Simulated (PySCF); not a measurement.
Gas-phase reaction: 2 AlH₂Cl + 5 Cl + AlO + 2 HOCl ⇌ 3 AlCl₃.H₂O

Method: PySCF energies (xtb for GFN2) plus ideal-gas RRHO corrections (1 bar). † marks an energy on the PBE0/def2-TZVP geometry and frequencies; other levels use their own. Open shells (unrestricted): Cl (multiplicity 2), AlO (multiplicity 2); the rest are closed-shell singlets. GFN2 has no spin-polarisation term. Spin-orbit splitting is ignored; it lowers the true energy and changes the entropy of Cl. B3LYP is the form with VWN-RPA correlation. Adducts (AlCl₃.H₂O) have no counterpoise correction, and HF, PBE, BLYP, B3LYP and PBE0 lack dispersion. AlH₂Cl, AlCl₃.H₂O: computed as isolated molecules; such fragments, hydroxides, amides, oligomers or adducts are transient or little studied in the gas.

```csv
level,"ΔH°(298 K), kJ"
B3LYP/def2-TZVP†,(withheld)
BLYP/def2-TZVP†,-2801
GFN2-xTB,(withheld)
M06-2X/def2-TZVP†,-3165
PBE0/def2-QZVP†,(withheld)
r2SCAN/def2-TZVP†,-3122
ωB97M-V/def2-TZVP†,-3126
ωB97X-V/def2-TZVP†,(withheld)
```

Task: Some entries are withheld; supply them.

Result: 
- B3LYP/def2-TZVP†, ΔH°(298 K), kJ: -2920
- GFN2-xTB, ΔH°(298 K), kJ: -2645
- PBE0/def2-QZVP†, ΔH°(298 K), kJ: -3075
- ωB97X-V/def2-TZVP†, ΔH°(298 K), kJ: -3105
